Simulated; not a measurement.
The input, for the program:

```yaml
crystal:
  periodic: [false, false, false]
  atoms:
    - {symbol: B, position_ang: [0.107167, -0.495914, 1.790315]}
    - {symbol: Si, position_ang: [-0.057707, 0.375075, 0.171556]}
    - {symbol: F, position_ang: [0.018913, -0.364220, -1.265206]}
    - {symbol: H, position_ang: [0.102022, 1.732992, -0.135353]}
basis:
  gaussian: {orbitals: cc-pVDZ}
magnetization: {spin_polarized: false, initial_magnetization: 3}
hamiltonian: {xc: hf}
output: {orbitals: {seedname: orbitals}}
```

```sh
$ dft run in.yaml --threads 1 --pin off --events-out ev --progress --plain --max-ram 2393MiB
```

Output:

```
489 factors; integrals over basis functions are off by at most 9.7e-4 eV
mean field evaluation 1: about -11250.0344 eV, gradient 2.4e1 eV
mean field evaluation 2: about -11250.1031 eV, gradient 2.4e1 eV
mean field evaluation 4: about -11252.6000 eV, gradient 2.9e0 eV
mean field evaluation 8: about -11252.7912 eV, gradient 3.8e-1 eV
mean field evaluation 16: about -11157.5133 eV, gradient 1.5e2 eV
mean field -11252.79456353 eV, -413.5325727917 hartree, gradient 7.8e-5 eV, S^2 3.750000; 0 other end points of the search recorded, 0 dependent functions left out
reference -11252.79456353 eV, -413.5325727917 hartree; 16, 13 occupied and 35, 38 virtual orbitals, 489 factors
Total energy: -11252.79456353 eV, -413.5325727917 hartree
```

Ran on 1 thread of Arm Neoverse V2, shared host: 0.3 s wall, 0.18 GiB peak host memory.
